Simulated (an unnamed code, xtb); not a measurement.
Stretching the C1–H3 bond in C2H2 (SMILES C#C) (multiplicity 1 held, fragments rigid). Energies count from the point at 1.063 Å.
Geometry at that point (charge 0, multiplicity 1):
```xyz
4

C      0.000     0.000    -0.598
C      0.000     0.000     0.598
H      0.000     0.000    -1.661
H      0.000     0.000     1.661
```

R- and RO- levels are restricted; in cc, def2 and unpolarised 6-31G sets they are followed outwards from rest. Unrestricted levels (U-) break spin symmetry where that is lower. Curves can end on different states.

Frozen-core correlation.

Programs: unnamed code; xtb for the GFN methods.  The GFN methods have no spin term and hold the electronic entropy of 300 K.

Energies in kcal/mol.

| R (Å) | GFN2-xTB | R-SCS-MP2/cc-pVDZ | R-CCSD/cc-pVDZ | U-CCSD/cc-pVDZ | U-CCSD(T)/cc-pVDZ |
|---|---|---|---|---|---|
| 0.850 | 28.5 | 37.6 | 37.7 | 37.7 | 37.9 |
| 0.956 | 4.7 | 8.4 | 8.5 | 8.5 | 8.6 |
| 1.063 | 0.0 | 0.0 | 0.0 | 0.0 | 0.0 |
| 1.169 | 4.8 | 3.3 | 3.2 | 3.2 | 3.1 |
| 1.275 | 14.3 | 13.0 | 12.7 | 12.7 | 12.4 |
| 1.435 | 31.8 | 32.9 | 32.1 | 32.1 | 31.5 |
| 1.594 | 50.1 | 54.5 | 53.0 | 53.2 | 52.2 |
| 1.860 | 78.0 | 88.0 | 84.4 | 86.8 | 85.0 |
| 2.125 | 100.4 | 114.8 | 107.9 | 111.2 | 109.4 |
| 2.444 | 119.8 | 137.4 | 125.5 | 125.8 | 125.5 |
| 2.869 | 135.2 | 153.2 | 136.4 | 130.8 | 131.5 |
| 3.401 | 143.6 | 154.6 | 140.7 | 131.8 | 132.6 |

Doubts at one or more of the structures used: a restricted determinant that unrestricted orbitals would lower (R-SCS-MP2/cc-pVDZ, R-CCSD/cc-pVDZ); other coupled-cluster roots lie near (R-CCSD/cc-pVDZ); T1 above 0.05 (R-CCSD/cc-pVDZ, U-CCSD/cc-pVDZ, U-CCSD(T)/cc-pVDZ); a spin-contaminated determinant (U-CCSD/cc-pVDZ, U-CCSD(T)/cc-pVDZ); the program's own flag: large difference (U-CCSD/cc-pVDZ, U-CCSD(T)/cc-pVDZ).
